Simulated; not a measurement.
MgSiN2 (Pna2₁, No. 33), treated with r²SCAN (PAW).

Numerical settings: plane-wave cutoff 560 eV, 6×6×8 k mesh (along the axes of the cell as run), Fermi–Dirac smearing 0.01 eV, scalar-relativistic PAW data made under PBE.

Computed at the level's own relaxed cell.

Give the computed band gap and smallest direct gap on the k points sampled.


- band gap = 4.75 eV (indirect)
- smallest direct gap on the k points sampled = 5.17 eV

Computed values are for the static lattice.

The result took about 10 core-minutes (a rough figure).
